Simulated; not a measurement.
## Which is lower?

Two relaxed structures of C3H3O (charge -1), singlet (PBE0-D4/def2-TZVPD; forces vanish, vibrations not checked).

A:

```
7
angstrom
C -0.8110 1.1329 0.0936
C 0.2695 0.4219 -0.3452
C 0.6464 -0.9347 0.0083
O 0.0942 -1.7272 0.7583
H 0.9860 0.8638 -1.0538
H -1.3690 0.4713 0.7905
H 1.5925 -1.2762 -0.5012
```

B:

```
atom    x (Å)    y (Å)    z (Å)
  C1  -0.6764   1.0982  -0.0514
  C2   0.0150   0.0375  -0.4218
  C3   0.6551  -1.1009  -0.0078
  O4   0.2640  -2.2950   0.0349
  H5  -0.9926   1.8745  -0.7561
  H6  -1.0024   1.2781   0.9847
  H7   1.7373  -0.8924   0.2174
```

Program: an electronic-structure code. Basis: def2-TZVPPD. Cores are frozen in the correlated methods. B3LYP uses VWN-RPA correlation.

(1) Which structure is lower at CCSD(T), and by how much? (An estimate is asked for; the value comes from the calculation.)

T1 diagnostic: at most 0.021.

## Answers

(1) The calculation gives: B, by 0.532 eV (electronic energy, against the other). By their contacts, A is C₃H₃O ([CH][CH][CH][O]), total charge -1 and B is C₃H₃O ([CH2][C][CH][O]), total charge -1.

All methods give the same order:

```
   method  E(B) − E(A) (eV)
   PBE-D4            -0.705
r2SCAN-D4            -0.654
  PBE0-D4            -0.637
 B3LYP-D4            -0.616
  wB97M-V            -0.533
       HF            -0.303
      MP2            -0.612
     CCSD            -0.504
  CCSD(T)            -0.532
```

Labels in which every atom is bracketed show which atoms are joined, not bond orders.

For scale, one of the runs: CCSD(T)/def2-TZVPPD, 202 basis functions, launched by `dft run in.yaml --threads 2 --pin off --events-out ev --progress --plain --max-ram 4352MiB`. The run took 84 s on 2 CPU threads of an Arm Neoverse V1 (shared host), with 2.7 GiB of host memory at its peak.
